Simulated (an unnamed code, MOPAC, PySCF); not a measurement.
Noncovalent pair: NH3 (SMILES N) (first 4 atoms) with C2H4 (SMILES C=C); geometry from B3LYP-D3(BJ)/def2-TZVP, rigid monomers moved along the line of their centres of mass till N1···H10 is 2.87 Å.
(charge 0, multiplicity 1):
```csv
atom,x (Å),y (Å),z (Å)
N,0.1230,-0.0871,-0.1661
H,0.3289,0.7078,-0.7604
H,0.7236,-0.8490,-0.4598
H,-0.8335,-0.3655,-0.3544
C,-0.4497,-0.2947,4.5154
C,0.3445,0.4387,3.7480
H,-1.1406,-1.0141,4.0907
H,-0.4454,-0.2102,5.5959
H,1.0328,1.1558,4.1819
H,0.3376,0.3504,2.6667
```

Monomers are frozen at their geometry in the pair; levels with a basis set take the counterpoise correction. Rows marked so take none.

Correlated levels freeze the cores. CBS: X⁻³ extrapolation of the correlation energy, Hartree–Fock from the larger set. Rows in 3-21G, 6-31G* carry no dispersion term and start afresh at each structure (6-31G* with six Cartesian d functions). MP2/6-31G* freezes PySCF's default core. The state that AM1, PM6 reach isn't checked.

Programs: unnamed code (Gaussian orbitals); MOPAC for AM1, PM6 (differences of heats of formation); PySCF for 3-21G rows, 6-31G* rows, the dispersion terms.

Other levels give for the interaction energy: PBE/def2-TZVPPD -47.7; B3LYP/def2-TZVPPD -30.4; B3LYP-D3(BJ)/def2-TZVPPD -51.6; wB97M-V/def2-TZVPPD -51.3; MP2/CBS(aug-cc-pVDZ, aug-cc-pVTZ) + ΔCCSD(T)/aug-cc-pVDZ -52.7 meV.

Common cheap choices:

```json
[
 {"level": "AM1", "interaction energy (meV)": "-13.4", "less -52.7 (MP2/CBS(aug-cc-pVDZ, aug-cc-pVTZ) + ΔCCSD(T)/aug-cc-pVDZ)": "39.3"},
 {"level": "PM6", "interaction energy (meV)": "-29.2", "less -52.7 (MP2/CBS(aug-cc-pVDZ, aug-cc-pVTZ) + ΔCCSD(T)/aug-cc-pVDZ)": "23.6"},
 {"level": "HF/3-21G (no counterpoise)", "interaction energy (meV)": "-127.9", "less -52.7 (MP2/CBS(aug-cc-pVDZ, aug-cc-pVTZ) + ΔCCSD(T)/aug-cc-pVDZ)": "-75.1"},
 {"level": "HF/6-31G*", "interaction energy (meV)": "-34.4", "less -52.7 (MP2/CBS(aug-cc-pVDZ, aug-cc-pVTZ) + ΔCCSD(T)/aug-cc-pVDZ)": "18.4"},
 {"level": "B3LYP/3-21G (no counterpoise)", "interaction energy (meV)": "-169.1", "less -52.7 (MP2/CBS(aug-cc-pVDZ, aug-cc-pVTZ) + ΔCCSD(T)/aug-cc-pVDZ)": "-116.3"},
 {"level": "B3LYP/6-31G*", "interaction energy (meV)": "-42.6", "less -52.7 (MP2/CBS(aug-cc-pVDZ, aug-cc-pVTZ) + ΔCCSD(T)/aug-cc-pVDZ)": "10.1"},
 {"level": "M06-2X/6-31G* (no counterpoise)", "interaction energy (meV)": "-80.5", "less -52.7 (MP2/CBS(aug-cc-pVDZ, aug-cc-pVTZ) + ΔCCSD(T)/aug-cc-pVDZ)": "-27.8"},
 {"level": "MP2/6-31G* (no counterpoise)", "interaction energy (meV)": "-84.4", "less -52.7 (MP2/CBS(aug-cc-pVDZ, aug-cc-pVTZ) + ΔCCSD(T)/aug-cc-pVDZ)": "-31.7"}
]
```

The unnamed code is a first-principles code.
